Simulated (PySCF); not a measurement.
Gas-phase reaction: 2 AlH₃.NH₃ + 2 C₄H₆ (cyclic) ⇌ 2 Al(CH₃)₂NH₂ + C₄H₈ (cyclic)

Method: PySCF energies plus ideal-gas RRHO corrections (1 bar). † marks an energy on the PBE0/def2-TZVP geometry and frequencies; other levels use their own. MP2 freezes the core. All species are closed-shell singlets. Adducts (AlH₃.NH₃) have no counterpoise correction, and HF, PBE, BLYP, B3LYP and PBE0 lack dispersion. Methyl groups turn as free rotors in Al(CH₃)₂NH₂. AlH₃.NH₃, Al(CH₃)₂NH₂: computed as isolated molecules; such fragments, hydroxides, amides, oligomers or adducts are transient or little studied in the gas. MP2 isn't extrapolated to the basis-set limit; its ΔH°(298 K) is -453.2 kJ in def2-SVP and -521.0 kJ in def2-TZVPP. The harmonic model lacks anharmonicity and excited electronic states, which grow with temperature; levels with a mode under 35 cm⁻¹ are left out.

```csv
level,"ΔE electronic, kJ","ΔH°(298 K), kJ","ΔS°(298 K), J/K","ΔG°(1000 K), kJ"
BLYP/def2-TZVP†,-513,-479,-112,-368
HF/def2-TZVP†,-487,-454,-112,-342
MP2/def2-TZVPP†,-555,-521,-112,-410
PBE/def2-TZVP†,-526,-492,-112,-381
PBE0/def2-TZVP,-538,-504,-112,-393
LDA/def2-TZVP†,-549,-515,-112,-404
```
ΔH° is lowest at MP2/def2-TZVPP† and highest at HF/def2-TZVP†. No reference value is set beside these.
